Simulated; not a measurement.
Input file for the program: R-B3LYP/def2-TZVPPD on CH3Cl (SMILES CCl) with ghost functions, monomers drawn apart or pushed together. Files ending in .json are basis or fitting sets from the Basis Set Exchange.

Input:
```yaml
crystal:
  periodic: [false, false, false]
  atoms:
    - {symbol: C, position_ang: [0.81955702, -0.82991444, 3.91467366]}
    - {symbol: Cl, position_ang: [-0.08249353, 0.65898161, 4.35108054]}
    - {symbol: H, position_ang: [1.73496239, -0.53797888, 3.40938820]}
    - {symbol: H, position_ang: [1.04189723, -1.37284152, 4.82824454]}
    - {symbol: H, position_ang: [0.19593497, -1.42551999, 3.25552006]}
basis:
  gaussian:
    orbitals: def2-TZVPPD.json
    ghost_atoms:
      - {symbol: C, position_ang: [0.08600622, 0.02345544, -0.02055014]}
      - {symbol: H, position_ang: [1.15752366, -0.17339939, 0.00099563]}
      - {symbol: H, position_ang: [-0.19272529, 0.62391864, 0.84378367]}
      - {symbol: H, position_ang: [-0.16274502, 0.56100141, -0.93448626]}
      - {symbol: H, position_ang: [-0.45702659, -0.92108159, 0.00033043]}
hamiltonian:
  xc: {name: B3LYP}
scf: {lower_state_search: off}
```

The head of its log:

```
WARN dft: RAYON_NUM_THREADS=1 ignored (pool sized by the plan → 1); use --threads N
Functional definition: B3LYP
these checks for a lower state are left out or cut short: stability, starts, cluster_reference, orbital_swaps, neighbouring_geometries, increment
integrals: 0.13 GiB planned
1049 factors; their error is unknown
mean field: 1.17 GiB planned
mean field evaluation 1: about -13606.3770 eV, gradient 4.0e1 eV
mean field evaluation 2: about -13603.8776 eV, gradient 4.9e1 eV
```

**Question.** What total energy does the run end on?

**Answer.** -500.1601 hartree.
